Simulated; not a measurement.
# Sc: what the functional changes

Aim: hold the geometry of Sc and change the functional (LDA, PBEsol, r²SCAN), with LAPW and PAW, to see how pressure and electronic structure move. Some runs scale the volume too.

Program: an electronic-structure code. Level of theory: DFT, scalar-relativistic, functionals as named in each step. These are calculated values, not measurements.

1 further run of the same task is left out (set aside as unsound or not needed).

### Step 1. The system as given

The structure is cubic, space group Im-3m (No. 229). Conventional cell: a = 3.677 Å, b = 3.677 Å, c = 3.677 Å, α = 90.00°, β = 90.00°, γ = 90.00°. Sc (site symmetry m-3m) is surrounded by 8 Sc at 3.18 Å.

As a file:

```
CELL_PARAMETERS angstrom
-1.83873 1.83873 1.83873
1.83873 -1.83873 1.83873
1.83873 1.83873 -1.83873
ATOMIC_POSITIONS crystal
Sc 0.00000 0.00000 0.00000
```

### Step 2. LDA, LAPW

input.yaml

```yaml
crystal:
  lattice:
    - [-1.838725082, 1.838725082, 1.838725082]
    - [1.838725082, -1.838725082, 1.838725082]
    - [1.838725082, 1.838725082, -1.838725082]
  atoms:
    - { symbol: Sc, position: [0.0, 0.0, 0.0] }
kpoints:
  mp_grid: { grid: [13, 13, 13] }
  band_path:
    path:
      - [0.0, 0.0, 0.0]
      - [0.5, -0.5, 0.5]
      - [0.0, 0.0, 0.5]
      - [0.0, 0.0, 0.0]
      - [0.25, 0.25, 0.25]
      - [0.5, -0.5, 0.5]
      - [0.25, 0.25, 0.25]
      - [0.0, 0.0, 0.5]
    npoints: 5
scf:
  occupations: { method: fermi_dirac, width: 0.05 }
hamiltonian:
  xc: lda
  pseudopotentials: { kind: all_electron, lapw: { basis_error: 0.001 } }
output:
  forces: true
  stress: true
  eigenvalues: true
```

Standard output, shortened:

```text
LAPW: plane waves up to 6.770 Å⁻¹, error target 1.0e-3 eV per atom; small_component_spin mean_spin; Sc in spheres of 1.592 Å, 11 of its electrons in bands, Dirac shells []
[...]
Pseudopotentials: kind: all_electron
Pseudopotential: Sc, LAPW, valence charge 11, Koelling and Harmon's equation, gaussian nucleus
Functional definition: SPW92
[...]
Crystal: 1 atoms, lattice volume = 24.866 Å³
Basis set: ecut = 174.6050016817966 eV, 135 PW (Γ), exchange–correlation at level 2
Bands: 10, of which v1, the nominal top of the filled ones, is band 6 counted from 1 (5 counted from 0)
Symmetry: 48 space group operations
Space group: Im-3m (ITA 229), of the structure as read, at distance tolerance 2.9e-5 Å
k-points: 84 of 2197
[...]
SCF iter   1: F=—  HF=-20748.761878 eV  |F-HF|=—  |Δ(HF+E_count)|=         —  Δρ=1.38e-2  dr2=4.77e-2  ethr=4.32e-4  ⟨swp⟩=2.9  Hψ=6251  notcnv=0
[...]
SCF iter   6: F=-20748.709171 eV  HF=-20748.709171 eV  |F-HF|=1.56e-10  |Δ(HF+E_count)|=   4.33e-8  Δρ=1.32e-6  dr2=4.02e-10  ethr=2.39e-9  ⟨swp⟩=2.0  Hψ=2450  notcnv=0
[...]
NSCF: frozen V_eff on 36 k-points
SCF converged after 6 iterations
Free energy (F): -20748.709171 eV
[...]
E sigma→0 (E₀):  -20748.698127 eV
Entropy (-TS):   -0.022086 eV (-22.086 meV/atom)
Fermi energy:    9.304080 eV
[...]
--- Forces (eV/Å), atoms counted from 1 ---
  atom   1  Sc    -0.00000000    -0.00000000     0.00000000
[...]
--- Stress (GPa, compression-positive) ---
       -4.677938      -0.000000      -0.000000
       -0.000000      -4.677938       0.000000
       -0.000000       0.000000      -4.677938
  P = ⅓ Tr σ = -4.6779 GPa (-46.779 kbar)
--- Band table (eV; the first three rows and the last of 84) ---
  k-point 0: bands = ["-39.7857", "-18.4647", "-18.4647", "-18.4647", "4.1326", "10.6712", "10.6712", "10.6712", "12.1105", "12.1105"]
[...]
```

Run time: 4 s. Hardware: 1 thread, shared host.

Result: pressure -4.68 GPa; no gap.

### Step 3. LDA, PAW

Changes to input.yaml since step 2:

```diff
@@ -24,3 +24,3 @@
   xc: lda
-  pseudopotentials: { kind: all_electron, lapw: { basis_error: 0.001 } }
+  pseudopotentials: { kind: paw }
 output:
@@ -29 +29,2 @@
   eigenvalues: true
+  efg: { contact_densities: true }
```

Standard output, shortened:

```text
[...]
Pseudopotentials: kind: paw
Pseudopotential: Sc, paw, valence charge 11, recommended cutoff 420 eV (normal)
[... 1 set-up line as earlier in the session ...]
[...]
Crystal: 1 atoms, lattice volume = 24.866 Å³
Basis set: ecut = 420 eV, 459 PW (Γ)
Bands: 10, of which v1, the nominal top of the filled ones, is band 6 counted from 1 (5 counted from 0)
[... 2 set-up lines as earlier in the session ...]
k-points: 84 of 2197
[...]
SCF iter   1: F=—  HF=-2088.870369 eV  |F-HF|=—  |Δ(HF+E_count)|=         —  Δρ=3.92e-3  dr2=1.79e-3  ethr=1.77e-3  ⟨swp⟩=4.2  Hψ=4517  notcnv=0
[...]
SCF iter   6: F=-2088.870041 eV  HF=-2088.870041 eV  |F-HF|=5.46e-12  |Δ(HF+E_count)|=   2.03e-9  Δρ=3.62e-7  dr2=9.68e-12  ethr=7.58e-11  ⟨swp⟩=2.0  Hψ=2470  notcnv=0
[...]
NSCF: frozen V_eff on 36 k-points
SCF converged after 6 iterations
Free energy (F): -2088.870041 eV
[...]
E sigma→0 (E₀):  -2088.859007 eV
Entropy (-TS):   -0.022068 eV (-22.068 meV/atom)
Fermi energy:    8.994513 eV
[...]
--- Forces (eV/Å), atoms counted from 1 ---
  atom   1  Sc     0.00000000    -0.00000000    -0.00000000
[...]
--- Stress (GPa, compression-positive) ---
       -4.685965      -0.000000      -0.000000
       -0.000000      -4.685965       0.000000
       -0.000000      -0.000000      -4.685965
  P = ⅓ Tr σ = -4.6860 GPa (-46.860 kbar)
--- PAW observables at the nuclei: V_zz in 10²¹ V/m², potentials from the cell's mean, atoms counted from 1 ---
  atom   1  Sc V_zz =    -0.000000   η = 0.0000   by run symmetry: forbidden
            electrostatic potential = -2368.074022 V   contact ρ = 48238.810618 e/Å³
--- Band table (eV; the first three rows and the last of 84) ---
  k-point 0: bands = ["-40.1025", "-18.7850", "-18.7850", "-18.7850", "3.8225", "10.3625", "10.3625", "10.3625", "11.8017", "11.8017"]
[...]
```

It took 2.5 s on 1 thread, shared host.

In short: pressure -4.69 GPa; no gap.

### Step 4. PBEsol, LAPW

Changes to input.yaml since step 3:

```diff
@@ -23,4 +23,4 @@
 hamiltonian:
-  xc: lda
-  pseudopotentials: { kind: paw }
+  xc: pbesol
+  pseudopotentials: { kind: all_electron, lapw: { basis_error: 0.001 } }
 output:
@@ -29,2 +29 @@
   eigenvalues: true
-  efg: { contact_densities: true }
```

Standard output, shortened:

```text
LAPW: plane waves up to 6.756 Å⁻¹, error target 1.0e-3 eV per atom; small_component_spin mean_spin; Sc in spheres of 1.592 Å, 11 of its electrons in bands, Dirac shells []
[...]
[... 2 set-up lines as earlier in the session ...]
Functional definition: PBEsol
[...]
Crystal: 1 atoms, lattice volume = 24.866 Å³
Basis set: ecut = 173.8782094805435 eV, 135 PW (Γ), exchange–correlation at level 2
Bands: 10, of which v1, the nominal top of the filled ones, is band 6 counted from 1 (5 counted from 0)
[... 2 set-up lines as earlier in the session ...]
k-points: 84 of 2197
[...]
SCF iter   1: F=—  HF=-20771.085519 eV  |F-HF|=—  |Δ(HF+E_count)|=         —  Δρ=1.51e-2  dr2=5.71e-2  ethr=5.18e-4  ⟨swp⟩=2.8  Hψ=6218  notcnv=0
[...]
SCF iter   6: F=-20771.016490 eV  HF=-20771.016490 eV  |F-HF|=7.42e-10  |Δ(HF+E_count)|=   2.65e-7  Δρ=5.72e-6  dr2=7.94e-9  ethr=1.49e-8  ⟨swp⟩=2.0  Hψ=2448  notcnv=0
[...]
NSCF: frozen V_eff on 36 k-points
SCF converged after 6 iterations
Free energy (F): -20771.016490 eV
[...]
E sigma→0 (E₀):  -20771.005784 eV
Entropy (-TS):   -0.021410 eV (-21.410 meV/atom)
Fermi energy:    9.470626 eV
[...]
--- Forces (eV/Å), atoms counted from 1 ---
  atom   1  Sc     0.00000000     0.00000000     0.00000000
[...]
--- Stress (GPa, compression-positive) ---
       -2.142364       0.000000       0.000000
        0.000000      -2.142364       0.000000
        0.000000       0.000000      -2.142364
  P = ⅓ Tr σ = -2.1424 GPa (-21.424 kbar)
--- Band table (eV; the first three rows and the last of 84) ---
  k-point 0: bands = ["-39.9310", "-18.4263", "-18.4263", "-18.4263", "4.2496", "10.8972", "10.8972", "10.8972", "12.3205", "12.3205"]
[...]
```

Wall time 4.1 s (1 thread, shared host).

Read from it: pressure -2.14 GPa; no gap.

### Step 5. PBEsol, PAW

Changes to input.yaml since step 4:

```diff
@@ -24,3 +24,3 @@
   xc: pbesol
-  pseudopotentials: { kind: all_electron, lapw: { basis_error: 0.001 } }
+  pseudopotentials: { kind: paw }
 output:
@@ -29 +29,2 @@
   eigenvalues: true
+  efg: { contact_densities: true }
```

Standard output, shortened:

```text
[...]
[... 3 set-up lines as earlier in the session ...]
[...]
Crystal: 1 atoms, lattice volume = 24.866 Å³
Basis set: ecut = 420 eV, 459 PW (Γ), exchange–correlation on 48×48×48 points (8 copies of the dense FFT grid, shifted against one another)
Bands: 10, of which v1, the nominal top of the filled ones, is band 6 counted from 1 (5 counted from 0)
[... 2 set-up lines as earlier in the session ...]
k-points: 84 of 2197
[...]
SCF iter   1: F=—  HF=-2111.262955 eV  |F-HF|=—  |Δ(HF+E_count)|=         —  Δρ=4.13e-3  dr2=4.36e-3  ethr=1.77e-3  ⟨swp⟩=4.2  Hψ=4395  notcnv=0
[...]
SCF iter   6: F=-2111.260954 eV  HF=-2111.260954 eV  |F-HF|=5.46e-12  |Δ(HF+E_count)|=   7.77e-9  Δρ=3.86e-7  dr2=3.63e-11  ethr=2.22e-10  ⟨swp⟩=2.0  Hψ=2511  notcnv=0
[...]
NSCF: frozen V_eff on 36 k-points
SCF converged after 6 iterations
Free energy (F): -2111.260954 eV
[...]
E sigma→0 (E₀):  -2111.250252 eV
Entropy (-TS):   -0.021404 eV (-21.404 meV/atom)
Fermi energy:    9.162961 eV
[...]
--- Forces (eV/Å), atoms counted from 1 ---
  atom   1  Sc    -0.00000000     0.00000000    -0.00000000
[...]
--- Stress (GPa, compression-positive) ---
       -2.146636      -0.000000       0.000000
       -0.000000      -2.146636       0.000000
       -0.000000       0.000000      -2.146636
  P = ⅓ Tr σ = -2.1466 GPa (-21.466 kbar)
--- PAW observables at the nuclei: V_zz in 10²¹ V/m², potentials from the cell's mean, atoms counted from 1 ---
  atom   1  Sc V_zz =    -0.000000   η = 0.0000   by run symmetry: forbidden
            electrostatic potential = -2367.986626 V   contact ρ = 48432.167664 e/Å³
--- Band table (eV; the first three rows and the last of 84) ---
  k-point 0: bands = ["-40.2370", "-18.7341", "-18.7341", "-18.7341", "3.9417", "10.5905", "10.5905", "10.5905", "12.0140", "12.0140"]
[...]
```

It took 2.6 s on 1 thread, shared host.

This run gives: pressure -2.15 GPa; no gap.

### Step 6. PBEsol, LAPW, volume × 0.96

input.yaml

```yaml
crystal:
  lattice:
    - [-1.8138743995, 1.8138743995, 1.8138743995]
    - [1.8138743995, -1.8138743995, 1.8138743995]
    - [1.8138743995, 1.8138743995, -1.8138743995]
  atoms:
    - { symbol: Sc, position: [0.0, 0.0, 0.0] }
kpoints:
  mp_grid: { grid: [13, 13, 13] }
scf:
  occupations: { method: fermi_dirac, width: 0.05 }
hamiltonian:
  xc: pbesol
  pseudopotentials: { kind: all_electron, lapw: { basis_error: 0.001 } }
output:
  forces: true
  stress: true
  eigenvalues: true
```

Standard output, shortened:

```text
LAPW: plane waves up to 6.854 Å⁻¹, error target 1.0e-3 eV per atom; small_component_spin mean_spin; Sc in spheres of 1.571 Å, 11 of its electrons in bands, Dirac shells []
[...]
[... 3 set-up lines as earlier in the session ...]
[...]
Crystal: 1 atoms, lattice volume = 23.872 Å³
Basis set: ecut = 178.98057342453453 eV, 135 PW (Γ), exchange–correlation at level 2
Bands: 10, of which v1, the nominal top of the filled ones, is band 6 counted from 1 (5 counted from 0)
[... 2 set-up lines as earlier in the session ...]
k-points: 84 of 2197
[...]
SCF iter   1: F=—  HF=-20771.087086 eV  |F-HF|=—  |Δ(HF+E_count)|=         —  Δρ=1.53e-2  dr2=5.46e-2  ethr=4.95e-4  ⟨swp⟩=2.8  Hψ=6222  notcnv=0
[...]
SCF iter   6: F=-20771.023345 eV  HF=-20771.023345 eV  |F-HF|=4.37e-11  |Δ(HF+E_count)|=   5.97e-8  Δρ=3.59e-7  dr2=1.13e-11  ethr=2.01e-10  ⟨swp⟩=2.3  Hψ=2481  notcnv=0
[...]
SCF converged after 6 iterations
Free energy (F): -20771.023345 eV
[...]
E sigma→0 (E₀):  -20771.013016 eV
Entropy (-TS):   -0.020656 eV (-20.656 meV/atom)
Fermi energy:    9.959343 eV
[...]
--- Forces (eV/Å), atoms counted from 1 ---
  atom   1  Sc    -0.00000000     0.00000000     0.00000000
[...]
--- Stress (GPa, compression-positive) ---
       -0.003119       0.000000       0.000000
        0.000000      -0.003119       0.000000
        0.000000       0.000000      -0.003119
  P = ⅓ Tr σ = -0.0031 GPa (-0.031 kbar)
--- Band table (eV; the first three rows and the last of 84) ---
  k-point 0: bands = ["-39.3376", "-17.8088", "-17.8088", "-17.8088", "4.6552", "11.4387", "11.4387", "11.4387", "12.9346", "12.9346"]
[...]
```

Wall time 3.4 s (1 thread, shared host).

Read from it: pressure 0.00 GPa; no gap.

### Step 7. PBEsol, PAW, volume × 0.96

Changes to input.yaml since step 6:

```diff
@@ -13,3 +13,3 @@
   xc: pbesol
-  pseudopotentials: { kind: all_electron, lapw: { basis_error: 0.001 } }
+  pseudopotentials: { kind: paw }
 output:
@@ -18 +18,2 @@
   eigenvalues: true
+  efg: { contact_densities: true }
```

Standard output, shortened:

```text
[...]
[... 3 set-up lines as earlier in the session ...]
[...]
Crystal: 1 atoms, lattice volume = 23.872 Å³
Basis set: ecut = 420 eV, 459 PW (Γ), exchange–correlation on 48×48×48 points (8 copies of the dense FFT grid, shifted against one another)
Bands: 10, of which v1, the nominal top of the filled ones, is band 6 counted from 1 (5 counted from 0)
[... 2 set-up lines as earlier in the session ...]
k-points: 84 of 2197
[...]
SCF iter   1: F=—  HF=-2111.269517 eV  |F-HF|=—  |Δ(HF+E_count)|=         —  Δρ=3.96e-3  dr2=3.49e-3  ethr=1.77e-3  ⟨swp⟩=4.1  Hψ=4364  notcnv=0
[...]
SCF iter   6: F=-2111.267836 eV  HF=-2111.267836 eV  |F-HF|=1.36e-12  |Δ(HF+E_count)|=   3.12e-9  Δρ=4.04e-7  dr2=2.37e-11  ethr=9.97e-11  ⟨swp⟩=2.0  Hψ=2522  notcnv=0
[...]
SCF converged after 6 iterations
Free energy (F): -2111.267836 eV
[...]
E sigma→0 (E₀):  -2111.257515 eV
Entropy (-TS):   -0.020641 eV (-20.641 meV/atom)
Fermi energy:    9.638679 eV
[...]
--- Forces (eV/Å), atoms counted from 1 ---
  atom   1  Sc    -0.00000000    -0.00000000    -0.00000000
[...]
--- Stress (GPa, compression-positive) ---
       -0.006298       0.000000       0.000000
       -0.000000      -0.006298       0.000000
        0.000000       0.000000      -0.006298
  P = ⅓ Tr σ = -0.0063 GPa (-0.063 kbar)
--- PAW observables at the nuclei: V_zz in 10²¹ V/m², potentials from the cell's mean, atoms counted from 1 ---
  atom   1  Sc V_zz =    +0.000000   η = 0.0000   by run symmetry: forbidden
            electrostatic potential = -2368.616391 V   contact ρ = 48432.572954 e/Å³
--- Band table (eV; the first three rows and the last of 84) ---
  k-point 0: bands = ["-39.6565", "-18.1295", "-18.1295", "-18.1295", "4.3342", "11.1189", "11.1189", "11.1189", "12.6151", "12.6151"]
[...]
```

Run time: 2.1 s. Hardware: 1 thread, shared host.

Result: pressure -0.01 GPa; no gap.

(Continued in part 2 of 2.)
